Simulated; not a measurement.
**singlet [Si2H5]+: levels of theory compared**

Wanted: a comparison of 6 runs (BHLYP/STO-3G, PBE0/STO-3G, SVWN5/STO-3G, wB97X/STO-3G, CCSDT(Q)/STO-3G, CCSDT/STO-3G) of singlet [Si2H5]+. 

Program for the calculation: unnamed code.

29 further runs of the same task are left out: 29 set aside as unsound or not needed.

### 1 Starting point

The species is [Si2H5]+ (7 atoms), meant as a singlet with charge +1. As SMILES of the parent species, `[SiH2][SiH3]`. The coordinates come from a PBE0-D4/def2-TZVP relaxation. That shape belongs to the parent species and isn't relaxed for this state.

Bond lengths: Si1–Si2 2.324 Å, Si1–H3 1.489 Å, Si1–H4 1.488 Å, Si2–H5 1.487 Å, Si2–H6 1.490 Å, Si2–H7 1.487 Å. Angles: Si1–Si2–H5 109.0°, Si1–Si2–H6 112.7°, Si1–Si2–H7 109.0°, Si2–Si1–H3 114.5°, Si2–Si1–H4 114.5°, H5–Si2–H6 108.5°, H5–Si2–H7 109.1°, H6–Si2–H7 108.5°, H3–Si1–H4 109.9°.

### 2 The energy at BHLYP/STO-3G (run 1)

File run.yaml:

```yaml
crystal:
  periodic: [false, false, false]
  atoms:
    - {symbol: Si, position_ang: [-0.209600, -1.361200, -0.191100]}
    - {symbol: Si, position_ang: [0.357900, 0.889200, -0.062000]}
    - {symbol: H, position_ang: [-0.002600, -2.123900, 1.070300]}
    - {symbol: H, position_ang: [-1.573600, -1.624600, -0.725600]}
    - {symbol: H, position_ang: [0.210000, 1.502800, -1.408000]}
    - {symbol: H, position_ang: [-0.495800, 1.643100, 0.898600]}
    - {symbol: H, position_ang: [1.774900, 1.006800, 0.372200]}
basis:
  gaussian: {orbitals: STO-3G}
total_charge: 1
hamiltonian: {xc: {name: BHLYP}}
accuracy: high
```

Started as:

```sh
$ dft run run.yaml --threads 1 --pin off --max-ram 2610MiB --events-out events.jsonl --progress --plain --runs-dir runs
```

Output:

```text
Warning: RAYON_NUM_THREADS=1 ignored (pool sized by the plan → 1); use --threads N
Functional definition: BHLYP
  name "BHLYP"
  parameter a = 0.5
  exchange = (1 - a)*b88_x + a*exact_x
  correlation = lyp_c
408 factors; integrals over basis functions are off by at most 4.9e-9 eV
mean field evaluation 1: about -15645.4175 eV, gradient 1.4e1 eV
mean field evaluation 2: about -15646.2252 eV, gradient 5.7e0 eV
mean field evaluation 4: about -15646.3668 eV, gradient 1.1e-1 eV
mean field evaluation 8: about -15646.3125 eV, gradient 1.1e-3 eV
mean field evaluation 16: about -15646.3125 eV, gradient 1.5e-8 eV
mean field -15646.31254789 eV, -574.9913806833 hartree, gradient 1.5e-8 eV, S^2 0.000000; 0 other end points of the search recorded, 0 dependent functions left out
reference -15646.31256914 eV, -574.9913814643 hartree; 16, 16 occupied and 7, 7 virtual orbitals, 408 factors
Total energy: -15646.31256914 eV, -574.9913814643 hartree
```

Run time: 1.4 s. Hardware: 1 thread of Arm Neoverse V1, shared host; peak memory 0.1 GiB.

### 3 A single-point energy at PBE0/STO-3G (run 2)

run.yaml, as its differences from that of step 2:

```diff
@@ -13,3 +13,3 @@
 total_charge: 1
-hamiltonian: {xc: {name: BHLYP}}
+hamiltonian: {xc: {name: PBE0}}
 accuracy: high
```

Started as:

```sh
$ dft run run.yaml --threads 1 --pin off --max-ram 2610MiB --events-out events.jsonl --progress --plain --runs-dir runs
```

Output:

```text
Warning: RAYON_NUM_THREADS=1 ignored (pool sized by the plan → 1); use --threads N
Functional definition: PBE0
  name "PBE0"
  parameter a = 0.25
  parameter kappa = 0.804
  parameter beta = 0.06672455060314922
  exchange = (1 - a)*pbe_x(kappa = kappa, mu = beta*pi^2/3) + a*exact_x
  correlation = pbe_c(beta = beta)
408 factors; integrals over basis functions are off by at most 4.9e-9 eV
mean field evaluation 1: about -15638.6172 eV, gradient 1.5e1 eV
mean field evaluation 2: about -15639.0808 eV, gradient 1.1e1 eV
mean field evaluation 4: about -15639.7079 eV, gradient 2.7e-1 eV
mean field evaluation 8: about -15639.6362 eV, gradient 1.0e-3 eV
mean field evaluation 16: about -15639.6362 eV, gradient 4.0e-8 eV
mean field -15639.63623784 eV, -574.7460308146 hartree, gradient 4.0e-8 eV, S^2 0.000000; 0 other end points of the search recorded, 0 dependent functions left out
reference -15639.63623949 eV, -574.7460308749 hartree; 16, 16 occupied and 7, 7 virtual orbitals, 408 factors
Total energy: -15639.63623949 eV, -574.7460308749 hartree
```

Wall time 1.5 s (1 thread of Arm Neoverse V1, shared host); peak memory 0.1 GiB.

Runs 3 to 4 aren't shown in full; the table further down has their settings and results.

### 4 The energy at CCSDT(Q)/STO-3G (run 5)

File molecule.yaml:

```yaml
crystal:
  periodic: [false, false, false]
  atoms:
    - symbol: Si
      position_ang: [-0.209600, -1.361200, -0.191100]
    - symbol: Si
      position_ang: [0.357900, 0.889200, -0.062000]
    - symbol: H
      position_ang: [-0.002600, -2.123900, 1.070300]
    - symbol: H
      position_ang: [-1.573600, -1.624600, -0.725600]
    - symbol: H
      position_ang: [0.210000, 1.502800, -1.408000]
    - symbol: H
      position_ang: [-0.495800, 1.643100, 0.898600]
    - symbol: H
      position_ang: [1.774900, 1.006800, 0.372200]
basis:
  gaussian:
    orbitals: STO-3G
total_charge: 1
magnetization:
  spin_polarized: false
  initial_magnetization: 0
correlation:
  method: ccsdt_q
  frozen_orbitals: {H: 0, Si: 5}
accuracy: high
scf:
  omitted_lower_state_checks: [cluster_reference, increment]
```

Started as:

```sh
$ dft run molecule.yaml --threads 1 --pin off --max-ram 2610MiB --events-out events.jsonl --progress --plain --runs-dir runs
```

Output, cut to the lines that bear on the results:

```text
Warning: RAYON_NUM_THREADS=1 ignored (pool sized by the plan → 1); use --threads N
Functional definition: HF
  name "HF"
[...]
408 factors; integrals over basis functions are off by at most 4.9e-9 eV
[...]
mean field -15615.82623805 eV, -573.8710294611 hartree, gradient 3.1e-8 eV, S^2 0.000000; 0 other end points of the search recorded, 0 dependent functions left out
10 core orbitals not correlated: weight in the atoms' cores, before any rotation towards them, 1.000 or more for the frozen orbitals, at most 0.000 for the correlated occupied ones
reference -15615.82623805 eV, -573.8710294611 hartree; 6, 6 occupied and 7, 7 virtual orbitals, 408 factors
second order -2.10822255 eV of doubles, -0.00000000 eV of singles
cycle   1  -2.76449863 eV  change   -6.6e-1 eV  update   7.2e-2
[...]
cycle  24  -3.17914070 eV  change  -5.4e-10 eV  update  7.8e-10
perturbative correction -0.00136033 eV, -0.0000499911 hartree
Total energy: -15619.00673908 eV, -573.9879107181 hartree
Checks for a lower state left out: cluster_reference, increment
```

It took 0.38 s on 1 thread of Arm Neoverse V1, shared host.

### 5 The energy at CCSDT/STO-3G (run 6)

File input.yaml:

```yaml
crystal:
  periodic: [false, false, false]
  atoms:
    - {symbol: Si, position_ang: [-0.209600, -1.361200, -0.191100]}
    - {symbol: Si, position_ang: [0.357900, 0.889200, -0.062000]}
    - {symbol: H, position_ang: [-0.002600, -2.123900, 1.070300]}
    - {symbol: H, position_ang: [-1.573600, -1.624600, -0.725600]}
    - {symbol: H, position_ang: [0.210000, 1.502800, -1.408000]}
    - {symbol: H, position_ang: [-0.495800, 1.643100, 0.898600]}
    - {symbol: H, position_ang: [1.774900, 1.006800, 0.372200]}
basis:
  gaussian: {orbitals: STO-3G}
total_charge: 1
correlation: {method: ccsdt, frozen_orbitals: {H: 0, Si: 5}}
accuracy: high
scf: {omitted_lower_state_checks: [cluster_reference, increment]}
```

Started as:

```sh
$ dft run input.yaml --threads 1 --pin off --max-ram 2610MiB --events-out events.jsonl --progress --plain --runs-dir runs
```

Output, cut to the lines that bear on the results:

```text
Warning: RAYON_NUM_THREADS=1 ignored (pool sized by the plan → 1); use --threads N
Functional definition: HF
  name "HF"
[...]
408 factors; integrals over basis functions are off by at most 4.9e-9 eV
[...]
mean field -15615.82623805 eV, -573.8710294611 hartree, gradient 3.1e-8 eV, S^2 0.000000; 0 other end points of the search recorded, 0 dependent functions left out
10 core orbitals not correlated: weight in the atoms' cores, before any rotation towards them, 1.000 or more for the frozen orbitals, at most 0.000 for the correlated occupied ones
reference -15615.82623805 eV, -573.8710294611 hartree; 6, 6 occupied and 7, 7 virtual orbitals, 408 factors
second order -2.10822255 eV of doubles, -0.00000000 eV of singles
cycle   1  -2.76449863 eV  change   -6.6e-1 eV  update   7.2e-2
[...]
cycle  24  -3.17914070 eV  change  -5.4e-10 eV  update  7.8e-10
Total energy: -15619.00537875 eV, -573.9878607270 hartree
Checks for a lower state left out: cluster_reference, increment
```

Run time: 0.36 s. Hardware: 1 thread of Arm Neoverse V1, shared host.

### 6 Overview of the runs

```csv
run,level,frozen core orbitals,energy (Eh),wall time
1,BHLYP/STO-3G,–,-574.991381,1.4 s
2,PBE0/STO-3G,–,-574.746031,1.5 s
3,SVWN5/STO-3G,–,-572.558651,0.99 s
4,wB97X/STO-3G,–,-574.971214,7.2 s
5,CCSDT(Q)/STO-3G,10,-573.987911,0.38 s
6,CCSDT/STO-3G,10,-573.987861,0.36 s
```

### 7 Results

```
                                           quantity          value
                                run 6: total energy  -573.98786 Eh
run 6: correlation energy (10 core orbitals frozen)     -116.8 mEh
                               run 6: T1 diagnostic          0.009
```

In words: Totals of different functionals can't be ranked against each other. In runs 1, 2, 3, 4, 5, 6 the basis is minimal, so the values are rough. All runs together took 12 s, the longest 7.2 s.
